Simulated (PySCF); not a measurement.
Molecule: SMILES O=S(=O)(F)Cl, ClFO2S.

Geometry:
| atom | x (Å) | y (Å) | z (Å) |
| --- | --- | --- | --- |
| O1 | 0.205 | -1.098 | -1.079 |
| S2 | 0.003 | -0.223 | 0.034 |
| O3 | 0.039 | -0.633 | 1.404 |
| F4 | -1.387 | 0.507 | -0.195 |
| Cl5 | 1.180 | 1.416 | -0.201 |

Spin–spin couplings on one PBE0-D3(BJ)/def2-SVP geometry, PySCF 2.14, gas phase, non-relativistic, equivalent pairs averaged; isotopes 33S, 19F, 17O; functional B3LYP.

Q: How do the couplings (Hz) change with the basis set? Times are CPU seconds on 1 thread of an Arm Neoverse V2, shared host. Far from the basis limit: pcJ-0, def2-TZVP.

A: 
```
    basis set  functions  1J(S2,F4)  1J(O1,S2)  2J(O1,F4)  2J(O1,O3)  core-s
        pcJ-0         73     -474.8      131.3       47.5       -3.8     4.6
    def2-TZVP        167     -291.0       70.1       45.0       -7.3      15
        pcJ-2        261     -319.2       75.9       41.9       -7.2      32
aug-cc-pVTZ-J        274     -325.5       75.7       42.1       -7.0      34
```

The Fermi-contact term samples the wavefunction at the nucleus, which is why sets with added tight s functions (names with J) are made for couplings.
